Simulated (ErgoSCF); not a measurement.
**[HF2]− (SMILES F[H-]F), run twice**

Wanted: the energy of [HF2]−, CAM-B3LYP/pcseg-2.

The results are computed with ErgoSCF 3.8.

## 1. The molecule

[HF2]−: 3 atoms, total charge -1, spin state singlet. SMILES: `F[H-]F`. The shape is that of a PBE0-D4/def2-TZVPD optimisation.

A long bond or contact: F1–H2 1.143 Å.

## 2. The input as first written

File job.ego:

```
# SCAN on F2H
set_nthreads(1)
molecule_inline Angstrom
F     -0.973200     0.344400    -0.491000
H      0.000000     0.000000     0.000000
F      0.973200    -0.344400     0.491000
EOF
charge = -1
tmpdir = "."
scf.output_mulliken_pop = 1
scf.max_number_of_iterations = 95
basis = "pcseg-1"
scf.use_diagonalization = 1
run "SCAN"
```

On the command line:

```sh
ergo job.ego
```

The log of the run:

```text
INMA ERGO version 3.8
INMA reading input from file job.ego
INMA F (charge=9.0) -1.839081 0.650822 -0.927856
INMA H (charge=1.0) 0.000000 0.000000 0.000000
INMA F (charge=9.0) 1.839081 -0.650822 0.927856
INMA  charge := -1
INMA  output_mulliken_pop := 1
INMA  max_number_of_iterations := 95
INMA  basis := pcseg-1
INMA Basis really set to pcseg-1
INMA  use_diagonalization := 1
INMA running SCAN
ERMA error in dft_setfunc
```

Standard output:

```text
Inline main molecule with 3 atoms.
line 14: RUN failed
line 14: Aborted.
```

Wall time 0.32 s (1 thread of Arm Neoverse V2, shared host); peak memory 0.26 GiB.

## 3. Reading the log

The input was rejected.

The telling line is `ERMA error in dft_setfunc`. The fault: the input names a functional that the program doesn't know. To mend it: functional CAM-B3LYP in place of SCAN.

## 4. Try two

File job.ego:

```
set_nthreads("env")
molecule_inline Angstrom
F     -0.973200     0.344400    -0.491000
H      0.000000     0.000000     0.000000
F      0.973200    -0.344400     0.491000
EOF
charge = -1
scf.output_mulliken_pop = 1
scf.use_diagonalization = 1
XC.angint = 41
scf.max_number_of_iterations = 120
basis = "pcseg-2"
tmpdir = "."
XC.radint = 1e-11
XC.sparse_mode = 0
run "Camb3lyp"
```

The basis set pcseg-2 is read from a file made from the Basis Set Exchange's data (not shown).

On the command line:

```sh
ergo job.ego
```

The log of the run:

```text
[...]
INSC SCF_general constructor, number of basis functions: 74
[...]
INSC Energy   1 =        -46.27646632482
[...]
INDE E_LUMO =          0.31894603515
[...]
INSC Energy  11 =       -200.41220771492  ( diff      0.000000000000256 )
[...]
RESC CONVERGED after  11 iterations.
RESC FINAL ENERGY:       -200.41220771492
[...]
INSC SCF: dipole_moment_x [atomic units] =       0.00000000
INSC SCF: dipole_moment_y [atomic units] =      -0.00000000
INSC SCF: dipole_moment_z [atomic units] =       0.00000000
[...]
```

Wall time 16 s (1 thread of Arm Neoverse V2, shared host); peak memory 0.26 GiB.

## 5. Results

At CAM-B3LYP/pcseg-2:

| quantity | value |
| --- | --- |
| total energy | -200.41221 Eh |
